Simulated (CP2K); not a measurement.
# C3H8S (SMILES CCSC), step by step

We compute a structure relaxation (IPEA1-xTB), then a short trajectory (IPEA1-xTB) of C3H8S. 

The calculation is run with CP2K 2026.2.

3 further runs of the same task are left out: 2 that didn't finish, 1 set aside as unsound or not needed.

## 1. The structure to begin with

C3H8S has 12 atoms, charge 0, and is taken as a singlet. SMILES: `CCSC`. The coordinates come from a GFN2-xTB relaxation. This is one conformer, not always the lowest. The run starts from this shape.

Bond lengths: C1–C2 1.518 Å, C2–S3 1.826 Å, S3–C4 1.816 Å, C1–H5 1.088 Å, C1–H6 1.089 Å, C1–H7 1.087 Å, C2–H8 1.091 Å, C2–H9 1.089 Å, C4–H10 1.087 Å, C4–H11 1.086 Å, C4–H12 1.085 Å. Some angles: C1–C2–S3 113.0°, C2–S3–C4 100.3°, C1–C2–H8 111.6°, C1–C2–H9 110.8°, S3–C2–H8 107.5°, S3–C2–H9 104.5°, C2–C1–H5 111.0°, C2–C1–H6 109.8°, C2–C1–H7 110.2°, S3–C4–H10 109.4°.

## 2. A geometry optimisation at IPEA1-xTB (run 1)

run.inp reads:

```
&GLOBAL
  PROJECT run
  RUN_TYPE GEO_OPT
  PRINT_LEVEL LOW
&END GLOBAL
&FORCE_EVAL
  METHOD Quickstep
  &DFT
    &QS
      METHOD XTB
      EPS_DEFAULT 1.0E-10
      &XTB
        GFN_TYPE TBLITE
        &TBLITE
          METHOD IPEA1
        &END TBLITE
        CHECK_ATOMIC_CHARGES F
      &END XTB
    &END QS
    # no periodic images
    &POISSON
      PERIODIC NONE
      POISSON_SOLVER ANALYTIC
    &END POISSON
    # self-consistent field
    &SCF
      SCF_GUESS ATOMIC
      EPS_SCF 1.0E-07
      MAX_SCF 150
      ADDED_MOS 2
      &DIAGONALIZATION
        ALGORITHM STANDARD
      &END DIAGONALIZATION
      &MIXING
        METHOD DIRECT_P_MIXING
        ALPHA 0.4
      &END MIXING
      &SMEAR ON
        METHOD FERMI_DIRAC
        ELECTRONIC_TEMPERATURE [K] 300
      &END SMEAR
    &END SCF
    &PRINT
      &MOMENTS
        PERIODIC F
        REFERENCE COM
        MAX_MOMENT 1
      &END MOMENTS
      &MULLIKEN OFF
      &END MULLIKEN
      &HIRSHFELD OFF
      &END HIRSHFELD
    &END PRINT
  &END DFT
  # atoms, cell and kinds
  &SUBSYS
    &CELL
      ABC 13.6 14 13.7
      PERIODIC NONE
    &END CELL
    &COORD
      UNIT bohr
      C     -1.3606784     2.5437225     0.3715768
      C     -0.8532302     0.1721918     1.9027274
      S      2.2975668    -1.1284689     1.3698814
      C      1.9148973    -2.3750834    -1.8034979
      H     -1.3632106     2.1344646    -1.6423988
      H     -3.1979079     3.3202110     0.8753589
      H      0.0807102     3.9573322     0.7543031
      H     -2.2171590    -1.3131329     1.4780682
      H     -0.9077866     0.5795790     3.9198211
      H      0.3016192    -3.6446203    -1.8477175
      H      1.6729745    -0.8391518    -3.1423311
      H      3.6321859    -3.4070250    -2.2357917
    &END COORD
    &TOPOLOGY
      &CENTER_COORDINATES
      &END CENTER_COORDINATES
    &END TOPOLOGY
  &END SUBSYS
&END FORCE_EVAL
&MOTION
  &GEO_OPT
    OPTIMIZER BFGS
    MAX_ITER 100
    MAX_FORCE 4.5E-04
    RMS_FORCE 3.0E-04
  &END GEO_OPT
  # extra output
  &PRINT
    &TRAJECTORY
      &EACH
        GEO_OPT 1
      &END EACH
    &END TRAJECTORY
    &FORCES ON
      &EACH
        GEO_OPT 1
      &END EACH
    &END FORCES
    &RESTART OFF
    &END RESTART
    &RESTART_HISTORY OFF
    &END RESTART_HISTORY
  &END PRINT
&END MOTION
```

Command:

```bash
OMP_NUM_THREADS=1 cp2k.psmp -i run.inp -o run.out
```

What it wrote:

```text
CP2K| version string:                                       CP2K version 2026.2
 CP2K| Input file name                                                   run.inp

 GLOBAL| Basis set file name                                           BASIS_SET
 GLOBAL| Potential file name                                           POTENTIAL
 GLOBAL| Coordinate file name                                      __STD_INPUT__
 GLOBAL| Method name                                                        CP2K
 GLOBAL| Project name                                                        run
 GLOBAL| Run type                                                        GEO_OPT
 GLOBAL| FFT library                                                       FFTW3
 GLOBAL| Diagonalization library                                       ScaLAPACK
 GLOBAL| Global print level                                                  LOW
 GLOBAL| Total number of message passing processes                             1
 GLOBAL| Number of threads for this process                                    1
 GLOBAL| CPU model name                          AMD EPYC 7R43 64-Core Processor

 GENERATE|  Preliminary Number of Bonds generated:                             0
 GENERATE|  Achieved consistency in connectivity generation.

                  #####   #####        #     #   #     #       #
                 #     # #     #      #    ##### #     #   # #####  ####
                 #     # #           #       #   ###   #       #   #    #
                 #     #  #####     #        #   #  #  #   #   #   ######
                 #   # #       #   #         #   #   # #   #   #   #
                 #    #  #     #  #          #   #  #  # # #   #    #   #
                  #### #  #####  #           #   ###   ##  #   #     ###

                                   IPEA1-xTB
                                 Version 0.0

 TOTAL NUMBERS AND MAXIMUM NUMBERS

  Total number of            - Atomic kinds:                                   3
                             - Atoms:                                         12
                             - Shell sets:                                    28
                             - Shells:                                        28
                             - Primitive Cartesian functions:                167
                             - Cartesian basis functions:                     41
                             - Spherical basis functions:                     40

  Maximum angular momentum of the orbital basis functions:                     2

 SCF PARAMETERS         Density guess:                                    ATOMIC
                        --------------------------------------------------------
                        max_scf:                                             150
                        max_scf_history:                                       0
                        max_diis:                                              4
                        --------------------------------------------------------
                        eps_scf:                                        1.00E-07
                        eps_scf_history:                                0.00E+00
                        eps_diis:                                       1.00E-01
                        eps_eigval:                                     1.00E-05
                        --------------------------------------------------------
                        level_shift [a.u.]:                             0.000000
                        added MOs                                        27    0
                        --------------------------------------------------------
                        Mixing method:                           DIRECT_P_MIXING
                        --------------------------------------------------------
                        Smear method:                                FERMI_DIRAC
                        Electronic temperature [K]:                        300.0
                        Electronic temperature [a.u.]:                  9.50E-04
                        Accuracy threshold:                             1.00E-10
                        --------------------------------------------------------
                        No outer SCF

 BFGS| Use rational function optimization for step estimation:                NO
 BFGS| Use model Hessian for initial guess:                                  YES
 BFGS| Restart Hessian:                                                       NO
 BFGS| Trust radius:                                                       0.472

 *******************************************************************************
 ***                     STARTING GEOMETRY OPTIMIZATION                      ***
 ***                                   BFGS                                  ***
 *******************************************************************************

 Extrapolation method: initial_guess

 Number of electrons:                                                         26
 Number of occupied orbitals:                                                 13
 Number of molecular orbitals:                                                40

 Number of orbital functions:                                                 40
 Number of independent orbital functions:                                     40

 SCF WAVEFUNCTION OPTIMIZATION

[... 20 lines left out ...]
  Non-self consistent dispersion energy:                       -0.00386873695329
[... 9 lines left out ...]
 TB_DIPOLE| Moment [a.u.]          -0.39252512       0.04827192      -0.25394080
[... 44 lines left out ...]
  Repulsive potential energy:                                   0.23514975484075
[... 8 lines left out ...]
  Total energy (extrapolated to T->0):                        -15.52358628604304
[... 22 lines left out ...]
 OPT| Convergence limit for maximum step size                       0.0030000000
[... 12 lines left out ...]
 OPT| RMS gradient is converged                                               NO
[... 36 lines left out ...]
  Non-self consistent dispersion energy:                       -0.00387197257374
[... 9 lines left out ...]
 TB_DIPOLE| Moment [a.u.]          -0.38867671       0.03764992      -0.24703180
[... 23 lines left out ...]
 OPT| RMS step size is converged                                              NO
[... 40 lines left out ...]
  Core Hamiltonian energy:                                    -15.75913098840185
[... 8 lines left out ...]
  Total energy:                                               -15.52369042476475
[... 13 lines left out ...]
 OPT| Total energy [hartree]                                      -15.5236904248
[... 21 lines left out ...]
 OPT| Convergence limit for RMS gradient                            0.0003000000
[... 36 lines left out ...]
  Self-consistent dispersion energy:                            0.00000000000000
[... 9 lines left out ...]
 TB_DIPOLE| Ref. Point [Bohr]      13.51976605      12.67420672      13.17370099
[... 23 lines left out ...]
 OPT| Convergence limit for RMS step size                           0.0015000000
[... 39 lines left out ...]
  *** SCF run converged in     9 steps ***
[... 8 lines left out ...]
  Fermi energy:                                                -0.24431659020672
[... 8 lines left out ...]
 TB_DIPOLE| Derivative [a.u.]       0.00000000       0.00000000       0.00000000
[... 25 lines left out ...]
 OPT| Maximum gradient is converged                                          YES
[... 38 lines left out ...]
  Electrostatic energy:                                         0.00405043423738
[... 9 lines left out ...]
 TB_DIPOLE| Dipole type                                             non-periodic
[... 21 lines left out ...]
 OPT| Maximum step size is converged                                          NO
[... 30 lines left out ...]
  Step     Update method      Time    Convergence         Total energy    Change
[... 19 lines left out ...]
  Electronic entropic energy:                                  -0.00000000000000
[... 8 lines left out ...]
 TB_DIPOLE| Moment [Debye]         -0.98710152       0.08807243      -0.62279461
[... 25 lines left out ...]
 OPT| Convergence limit for maximum gradient                        0.0004500000
[... 36 lines left out ...]
  Repulsive potential energy:                                   0.23524715949720
[... 8 lines left out ...]
  Total energy (extrapolated to T->0):                        -15.52371819727717
[... 22 lines left out ...]
 OPT| Convergence limit for maximum step size                       0.0030000000
[... 12 lines left out ...]
 OPT| RMS gradient is converged                                              YES
[... 35 lines left out ...]
  Non-self consistent dispersion energy:                       -0.00387729296746
[... 9 lines left out ...]
 TB_DIPOLE| Moment [a.u.]          -0.38934305       0.03645284      -0.24563933
[... 23 lines left out ...]
 OPT| RMS step size is converged                                              NO
[... 39 lines left out ...]
  Core Hamiltonian energy:                                    -15.75924497845121
[... 8 lines left out ...]
  Total energy:                                               -15.52372954243910
[... 13 lines left out ...]
 OPT| Total energy [hartree]                                      -15.5237295424
[... 21 lines left out ...]
 OPT| Convergence limit for RMS gradient                            0.0003000000
[... 36 lines left out ...]
  Self-consistent dispersion energy:                            0.00000000000000
[... 9 lines left out ...]
 TB_DIPOLE| Ref. Point [Bohr]      13.52127186      12.67113811      13.17670502
[... 23 lines left out ...]
 OPT| Convergence limit for RMS step size                           0.0015000000
[... 38 lines left out ...]
  *** SCF run converged in     8 steps ***
[... 8 lines left out ...]
  Fermi energy:                                                -0.24423127390974

  Total energy:                                               -15.52373241167394
  Total energy (extrapolated to T->0):                        -15.52373241167394

 TB_DIPOLE| Dipole type                                             non-periodic
 TB_DIPOLE| Ref. Point [Bohr]      13.52108779      12.67078975      13.17640912
 TB_DIPOLE| Moment [a.u.]          -0.38894663       0.03903061      -0.24593884
 TB_DIPOLE| Moment [Debye]         -0.98860363       0.09920590      -0.62511413
 TB_DIPOLE| Derivative [a.u.]       0.00000000       0.00000000       0.00000000

 ENERGY| Total FORCE_EVAL ( QS ) energy [hartree]            -15.523732411673944

 OPT| **************************************************************************
 OPT| Step number                                                             12
 OPT| Optimization method                                                   BFGS
 OPT| Total energy [hartree]                                      -15.5237324117
 OPT| Effective energy change [hartree]                            -0.0000005243
 OPT| Predicted energy change [hartree]                            -0.0000004828
 OPT| Scaling factor                                                0.0000000000
 OPT| Step size                                                     0.0015246599
 OPT| Trust radius                                                  0.4724315332
 OPT| Decrease in energy                                                     YES
 OPT| Used time [s]                                                        0.037
 OPT|
 OPT| Maximum step size                                             0.0015246599
 OPT| Convergence limit for maximum step size                       0.0030000000
 OPT| Maximum step size is converged                                         YES
 OPT|
 OPT| RMS step size                                                 0.0006058757
 OPT| Convergence limit for RMS step size                           0.0015000000
 OPT| RMS step size is converged                                             YES
 OPT|
 OPT| Maximum gradient                                              0.0000768735
 OPT| Convergence limit for maximum gradient                        0.0004500000
 OPT| Maximum gradient is converged                                          YES
 OPT|
 OPT| RMS gradient                                                  0.0000298041
 OPT| Convergence limit for RMS gradient                            0.0003000000
 OPT| RMS gradient is converged                                              YES
 OPT| **************************************************************************
 OPT| Estimated peak process memory after this step [MiB]                    194

 *******************************************************************************
 ***                    GEOMETRY OPTIMIZATION COMPLETED                      ***
 *******************************************************************************

 write_final_structure: Optimization converged, writing XYZ file gladly:
  run-FINAL-1_12.xyz

 write_final_structure: Optimization converged, writing CIF file gladly:
  run-FINAL-1_12.cif

 write_final_structure: Done!

                    Reevaluating energy at the minimum

 Extrapolation method: ASPC

 Number of electrons:                                                         26
 Number of occupied orbitals:                                                 13
 Number of molecular orbitals:                                                40

 Number of orbital functions:                                                 40
 Number of independent orbital functions:                                     40

 SCF WAVEFUNCTION OPTIMIZATION

  Step     Update method      Time    Convergence         Total energy    Change
  ------------------------------------------------------------------------------
     1 TBLite/Diag 0.40E+00    0.0     0.00000002       -15.5237324117 -1.55E+01

  *** SCF run converged in     1 steps ***

  Core Hamiltonian energy:                                    -15.75946013166782
  Repulsive potential energy:                                   0.23556224832936
  Electrostatic energy:                                         0.00404532394173
  Self-consistent dispersion energy:                            0.00000000000000
  Non-self consistent dispersion energy:                       -0.00387985227724
  Correction for halogen bonding:                               0.00000000000000
  Electronic entropic energy:                                  -0.00000000000000
  Fermi energy:                                                -0.24423127549793

  Total energy:                                               -15.52373241167397
  Total energy (extrapolated to T->0):                        -15.52373241167397

 TB_DIPOLE| Dipole type                                             non-periodic
 TB_DIPOLE| Ref. Point [Bohr]      13.52108779      12.67078975      13.17640912
 TB_DIPOLE| Moment [a.u.]          -0.38894654       0.03903054      -0.24593882
 TB_DIPOLE| Moment [Debye]         -0.98860339       0.09920574      -0.62511407
 TB_DIPOLE| Derivative [a.u.]       0.00000000       0.00000000       0.00000000

 ENERGY| Total FORCE_EVAL ( QS ) energy [hartree]            -15.523732411673965

 MEMORY| Estimated peak process memory [MiB]                                 194

 -------------------------------------------------------------------------------
 -                                                                             -
 -                                T I M I N G                                  -
 -                                                                             -
 -------------------------------------------------------------------------------
 SUBROUTINE                       CALLS  ASD         SELF TIME        TOTAL TIME
                                MAXIMUM       AVERAGE  MAXIMUM  AVERAGE  MAXIMUM
 CP2K                                 1  1.0    0.004    0.004    0.517    0.517
 cp_geo_opt                           1  2.0    0.000    0.000    0.505    0.505
 geoopt_bfgs                          1  3.0    0.004    0.004    0.505    0.505
 cp_eval_at                          14  4.0    0.002    0.002    0.486    0.486
 qs_forces                           13  5.0    0.001    0.001    0.473    0.473
 qs_energies                         14  5.9    0.001    0.001    0.379    0.379
 scf_env_do_scf                      14  6.9    0.000    0.000    0.262    0.262
 scf_env_do_scf_inner_loop          116  8.0    0.009    0.009    0.260    0.260
 qs_scf_new_mos                     116  9.0    0.001    0.001    0.218    0.218
 cp_dbcsr_plus_fm_fm_t              143 10.8    0.001    0.001    0.127    0.127
 dbcsr_multiply_generic             198 12.0    0.006    0.006    0.118    0.118
 calculate_dm_sparse                130 10.0    0.001    0.001    0.116    0.116
 build_tblite_matrices               27  7.0    0.049    0.049    0.079    0.079
 init_scf_run                        14  6.9    0.000    0.000    0.075    0.075
 scf_env_initial_rho_setup           14  7.9    0.000    0.000    0.070    0.070
 -------------------------------------------------------------------------------

 -------------------------------------------------------------------------------
```

Run time: 1.6 s. Hardware: 1 thread of AMD EPYC 7R43 (Zen 3), shared host; peak memory 0.19 GiB.

Step by step:

```tsv
step	energy from the first frame kept (eV)	largest force (eV/Å)
1	0.0000	0.2284
2	-0.0023	0.0636
3	-0.0028	0.0347
4	-0.0032	0.0340
5	-0.0033	0.0249
6	-0.0034	0.0135
7	-0.0035	0.0208
8	-0.0036	0.0219
9	-0.0038	0.0307
10	-0.0039	0.0276
11	-0.0040	0.0135
12	-0.0040	0.0044
13	-0.0040	0.0044
```

After the run. Bond lengths: C1–C2 1.512 Å, C2–S3 1.817 Å, S3–C4 1.811 Å, C1–H5 1.092 Å, C1–H6 1.093 Å, C1–H7 1.092 Å, C2–H8 1.091 Å, C2–H9 1.089 Å, C4–H10 1.088 Å, C4–H11 1.088 Å, C4–H12 1.086 Å. Some angles: C1–C2–S3 111.4°, C2–S3–C4 100.7°, C1–C2–H8 111.6°, C1–C2–H9 111.4°, S3–C2–H8 108.1°, S3–C2–H9 104.8°, C2–C1–H5 110.9°, C2–C1–H6 110.1°, C2–C1–H7 110.6°, S3–C4–H10 109.4°.

(Part 1 of 2 ends here.)
